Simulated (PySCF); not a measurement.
## Gas-phase XPS of `N#CCC=S`, computed

Species: C3H3NS.
Bonds: N1–C2 (triple), C2–C3, C3–C4, C4–S5 (double). Hydrogens: H6, H7 on C3; H8 on C4.

Theory: delta-SCF UKS SCAN, pcX-2 on the ionised atom, pcseg-1 elsewhere, spin-free X2C (PySCF). Binding energies are ΔSCF values: E(core-ionised, relaxed orbitals) − E(ground state) at a fixed geometry, referred to the vacuum level.

Question: List the computed XPS lines with their assignment.

Answer: 
| atom(s) | bonded to | level | binding energy (eV) | above the level's lowest (eV) | count |
| --- | --- | --- | --- | --- | --- |
| N1 | C (triple bond) | N 1s | 405.48 | 0.00 | 1 |
| C2 | N (triple bond) and C | C 1s | 292.69 | 0.00 | 1 |
| C3 | 2 C and 2 H | C 1s | 293.02 | +0.33 | 1 |
| C4 | S (double bond), C and H | C 1s | 292.92 | +0.23 | 1 |
| S5 | C (double bond) | S 1s | 2477.56 | 0.00 | 1 |

The listed C 1s values span 0.33 eV, from C2 (bonded to N (triple bond) and C) to C3 (bonded to 2 C and 2 H). The widest gap between neighbouring values is 0.23 eV, between 292.69 and 292.92 eV.

Question: Express the binding energy of C 1s of C2 in atomic units and per mole.

Answer: 292.69 eV = 10.7562 Eh = 28240 kJ/mol.

Question: Which photon energy gives electrons from C 1s of C2 a kinetic energy of 100 eV, and what is their de Broglie wavelength?

Answer: hν = 292.69 + 100 = 392.69 eV, recoil neglected; λ = 12.264 Å/√(E/eV) = 1.23 Å.

Not every level is listed. The unrestricted hole states depart most from a pure doublet (⟨S²⟩ = 0.75; over 0.85 named) for C 1s of C4 (0.96), which makes this value less certain. Geometry: PBE0-D3(BJ)/def2-SVP, one conformer, isolated molecule.

The values belong to the conformer `[N:1]#[C:2][CH2:3][CH:4]=[S:5]`: C2–C3–C4–S5 -135°.

Timing: the PySCF run behind this (8 atoms in its input) took 29 s (wall time) on one thread (processor not recorded).
